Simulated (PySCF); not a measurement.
# C4H6O (SMILES O[C@H]1[C@H]2C[C@@H]12): MP2/6-311G(d,p)

Aim: the vertical ionisation energy of C4H6O at MP2/6-311G**, from 2 runs. Input form: a Python script.

The calculation is run with PySCF 2.14.0.

## (1) Starting point

The species is C4H6O (11 atoms), meant as a singlet with charge 0. As SMILES, `O[C@H]1[C@H]2C[C@@H]12`. The coordinates come from a GFN2-xTB relaxation. This is one conformer, not always the lowest.

Bond lengths: O1–C2 1.395 Å, C2–C3 1.490 Å, C3–C4 1.497 Å, C2–C5 1.499 Å, C3–C5 1.491 Å, C4–C5 1.498 Å, O1–H6 0.964 Å, C2–H7 1.092 Å, C3–H8 1.068 Å, C4–H9 1.082 Å, C4–H10 1.083 Å, C5–H11 1.069 Å. Some angles: O1–C2–C3 119.5°, O1–C2–C5 121.6°, C3–C2–C5 59.8°, C2–C3–C4 96.7°, C2–C3–C5 60.4°, C4–C3–C5 60.2°, C3–C4–C5 59.7°, C2–C5–C3 59.8°, C2–C5–C4 96.2°, C3–C5–C4 60.1°.

## (2) A single-point energy at MP2/6-311G(d,p)

Contents of run.py:

```python
from pyscf import gto, mp

system = gto.Mole()
system.atom = '''
O     -2.090283    -0.131960    -2.781866
C     -1.173841    -1.287886    -0.598174
C      1.559062    -1.071078     0.040289
C      1.614771     1.745653     0.292586
C     -0.352869     0.229375     1.649712
H     -3.759005     0.520941    -2.456701
H     -2.088563    -3.098584    -0.216789
H      2.973408    -2.474237     0.367495
H      1.053371     2.880453    -1.311905
H      3.120070     2.561958     1.411701
H     -0.856103     0.125327     3.603632
'''
system.verbose = 3
system.unit = 'bohr'
system.basis = '6-311g**'
system.max_memory = 1860
system.build()

mf = system.RHF()
mf.conv_tol = 1e-10
mf.kernel()
if not mf.converged:
    mf = mf.newton().run(mf.mo_coeff, mf.mo_occ)

pt = mp.MP2(mf, frozen=5).run()
e_tot = pt.e_tot
print('Final energy', e_tot)
```

On the command line:

```
OMP_NUM_THREADS=1 python run.py
```

Standard output:

```text
converged SCF energy = -229.785101030515
E(RMP2) = -230.56037799897  E_corr = -0.775276968455139
E(SCS-RMP2) = -230.544227445325  E_corr = -0.759126414809915
Final energy -230.5603779989702
```

Wall time 6.3 s (1 thread of Arm Neoverse V1, shared host); peak memory 0.46 GiB.

## (3) The doublet cation at the same level

Contents of job.py:

```python
from pyscf import gto, scf, mp

mol = gto.Mole()
mol.atom = [
    ('O', (-1.106130, -0.069830, -1.472100)),
    ('C', (-0.621170, -0.681520, -0.316540)),
    ('C', (0.825020, -0.566790, 0.021320)),
    ('C', (0.854500, 0.923760, 0.154830)),
    ('C', (-0.186730, 0.121380, 0.872990)),
    ('H', (-1.989180, 0.275670, -1.300030)),
    ('H', (-1.105220, -1.639700, -0.114720)),
    ('H', (1.573460, -1.309310, 0.194470)),
    ('H', (0.557420, 1.524270, -0.694230)),
    ('H', (1.651070, 1.355730, 0.747040)),
    ('H', (-0.453030, 0.066320, 1.906960)),
]
mol.max_memory = 1860
mol.spin = 1
mol.verbose = 3
mol.charge = 1
mol.basis = '6-311g**'
mol.build()

mf = scf.UHF(mol)
mf.conv_tol = 1e-10
mf.kernel()
if not mf.converged:
    mf = mf.newton().run(mf.mo_coeff, mf.mo_occ)

pt = mp.MP2(mf, frozen=5).run()
e_final = pt.e_tot
print('Final energy', e_final)
```

On the command line:

```
OMP_NUM_THREADS=1 python job.py
```

Standard output:

```text
converged SCF energy = -229.467692548531  <S^2> = 0.7880601  2S+1 = 2.0377047
E(UMP2) = -230.197941898136  E_corr = -0.73024934960484
E(SCS-UMP2) = -230.183500205893  E_corr = -0.715807657361968
Final energy -230.19794189813587
```

Run time: 14 s. Hardware: 1 thread of Arm Neoverse V1, shared host; peak memory 0.49 GiB.

## (4) Summary of results

At MP2/6-311G**, 5 core orbitals frozen:

```
                                                                  quantity          value
                                               singlet C4H6O: total energy  -230.56038 Eh
                       singlet C4H6O: dipole moment (Hartree–Fock density)         1.97 D
                        singlet C4H6O: HOMO energy (Hartree–Fock orbitals)      -10.20 eV
                        singlet C4H6O: LUMO energy (Hartree–Fock orbitals)        4.27 eV
                      singlet C4H6O: HOMO–LUMO gap (Hartree–Fock orbitals)       14.47 eV
                singlet C4H6O: correlation energy (5 core orbitals frozen)     -775.3 mEh
                                              doublet cation: total energy  -230.19794 Eh
doublet cation: HOMO energy (Hartree–Fock orbitals) (highest over α and β)      -18.07 eV
 doublet cation: LUMO energy (Hartree–Fock orbitals) (lowest over α and β)       -7.13 eV
               doublet cation: correlation energy (5 core orbitals frozen)     -730.2 mEh
                         doublet cation: ⟨S²⟩ of the reference determinant          0.788
                        vertical ionisation energy (to the doublet cation)       9.862 eV
```

The vertical ionisation energy comes to 9.86 eV (227 kcal/mol). Mulliken charges (singlet C4H6O) of the mean-field density run from -0.47 on O1 to +0.25 on H6.
